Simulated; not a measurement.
## Molecular dynamics, step by step

C2H4ClN (SMILES C#N.CCl), singlet, PBE0-D4/def2-SVP. Settings (timestep in fs, temperature in K, friction in 1/fs; T counts 24 degrees of freedom, while the starting velocities carry no drift of the centre of mass, so T starts below the set value):

```yaml
hamiltonian: {xc: pbe0, dispersion: d4}
md: {n_steps: 30, timestep: 1.0, temperature: 700, ensemble: nvt_langevin, seed: 205, friction: 0.01, initial_velocities: maxwell_boltzmann}
```

Start (the SMILES describes the start alone):

C1  (0.353, 0.294, -2.176)
N2  (1.312, 0.807, -1.815)
H3  (-0.546, -0.188, -2.495)
C4  (-0.110, -0.122, 1.375)
Cl5  (-1.447, -0.833, 0.444)
H6  (-0.518, 0.657, 2.015)
H7  (0.613, 0.294, 0.677)
H8  (0.343, -0.908, 1.974)
(Å)

```json
{"step": "0", "time (fs)": "0.00", "potential energy less the start (meV)": "0.0", "kinetic energy (meV)": "633.4", "T (K)": "612"}
{"step": "2", "time (fs)": "2.00", "potential energy less the start (meV)": "146.5", "kinetic energy (meV)": "545.2", "T (K)": "527"}
{"step": "4", "time (fs)": "4.00", "potential energy less the start (meV)": "214.1", "kinetic energy (meV)": "431.7", "T (K)": "418"}
{"step": "6", "time (fs)": "6.00", "potential energy less the start (meV)": "141.7", "kinetic energy (meV)": "503.1", "T (K)": "487"}
{"step": "8", "time (fs)": "8.00", "potential energy less the start (meV)": "218.6", "kinetic energy (meV)": "510.7", "T (K)": "494"}
{"step": "10", "time (fs)": "10.00", "potential energy less the start (meV)": "193.5", "kinetic energy (meV)": "578.5", "T (K)": "559"}
{"step": "12", "time (fs)": "12.00", "potential energy less the start (meV)": "234.7", "kinetic energy (meV)": "572.6", "T (K)": "554"}
{"step": "14", "time (fs)": "14.00", "potential energy less the start (meV)": "202.8", "kinetic energy (meV)": "571.8", "T (K)": "553"}
{"step": "16", "time (fs)": "16.00", "potential energy less the start (meV)": "212.4", "kinetic energy (meV)": "532.4", "T (K)": "515"}
{"step": "18", "time (fs)": "18.00", "potential energy less the start (meV)": "246.9", "kinetic energy (meV)": "523.9", "T (K)": "507"}
{"step": "20", "time (fs)": "20.00", "potential energy less the start (meV)": "250.2", "kinetic energy (meV)": "541.0", "T (K)": "523"}
{"step": "22", "time (fs)": "22.00", "potential energy less the start (meV)": "188.9", "kinetic energy (meV)": "625.2", "T (K)": "605"}
{"step": "24", "time (fs)": "24.00", "potential energy less the start (meV)": "252.2", "kinetic energy (meV)": "543.5", "T (K)": "526"}
{"step": "26", "time (fs)": "26.00", "potential energy less the start (meV)": "358.0", "kinetic energy (meV)": "407.6", "T (K)": "394"}
{"step": "28", "time (fs)": "28.00", "potential energy less the start (meV)": "224.3", "kinetic energy (meV)": "456.4", "T (K)": "441"}
{"step": "30", "time (fs)": "30.00", "potential energy less the start (meV)": "197.4", "kinetic energy (meV)": "546.6", "T (K)": "529"}
```

Step 8, positions (Å) and forces (eV/Å):

| atom | x | y | z | Fx | Fy | Fz |
| --- | --- | --- | --- | --- | --- | --- |
| C1 | 0.371 | 0.293 | -2.162 | -0.091 | -0.205 | -0.611 |
| N2 | 1.328 | 0.782 | -1.714 | -1.121 | -0.529 | -0.321 |
| H3 | -0.498 | -0.190 | -2.696 | 1.175 | 0.713 | 0.945 |
| C4 | -0.021 | -0.190 | 1.376 | -2.487 | -1.201 | 0.996 |
| Cl5 | -1.473 | -0.808 | 0.428 | 0.348 | 0.038 | 0.516 |
| H6 | -0.404 | 0.638 | 1.988 | 0.269 | -0.087 | 0.016 |
| H7 | 0.572 | 0.120 | 0.583 | 1.945 | 0.837 | -1.234 |
| H8 | 0.373 | -1.029 | 1.983 | -0.040 | 0.433 | -0.308 |

Step 10, positions (Å) and forces (eV/Å):

```csv
atom,x,y,z,Fx,Fy,Fz
C1,0.366,0.289,-2.164,3.339,1.570,1.248
N2,1.339,0.780,-1.680,-3.618,-1.786,-1.621
H3,-0.466,-0.171,-2.703,0.245,0.198,0.384
C4,-0.005,-0.211,1.376,-1.801,-0.456,-0.578
Cl5,-1.481,-0.803,0.426,0.696,0.157,0.665
H6,-0.343,0.637,1.965,-0.052,0.158,0.351
H7,0.631,0.115,0.588,1.124,0.320,-0.537
H8,0.390,-1.029,1.974,0.068,-0.160,0.088
```

Step 26, positions (Å) and forces (eV/Å):

| atom | x | y | z | Fx | Fy | Fz |
| --- | --- | --- | --- | --- | --- | --- |
| C1 | 0.454 | 0.365 | -2.154 | -0.341 | 0.378 | 1.654 |
| N2 | 1.315 | 0.736 | -1.435 | -1.933 | -0.993 | -2.257 |
| H3 | -0.574 | 0.032 | -2.573 | 2.299 | 0.623 | 0.558 |
| C4 | 0.043 | -0.370 | 1.335 | -0.120 | -0.968 | -0.353 |
| Cl5 | -1.481 | -0.793 | 0.439 | 0.455 | 0.255 | -0.303 |
| H6 | -0.287 | 0.433 | 2.012 | 0.621 | -0.062 | -0.068 |
| H7 | 0.914 | -0.129 | 0.640 | -1.237 | 0.015 | 0.699 |
| H8 | 0.238 | -1.327 | 1.870 | 0.256 | 0.751 | 0.070 |

Last step (30):

C1  (0.463, 0.396, -2.138)
N2  (1.298, 0.722, -1.397)
H3  (-0.430, 0.071, -2.561)
C4  (0.029, -0.422, 1.323)
Cl5  (-1.471, -0.788, 0.435)
H6  (-0.222, 0.389, 2.020)
H7  (0.778, -0.195, 0.606)
H8  (0.217, -1.364, 1.824)
(Å)

Hardware: 4 CPU threads of an Arm Neoverse V1, shared host. Wall time about 24 s.
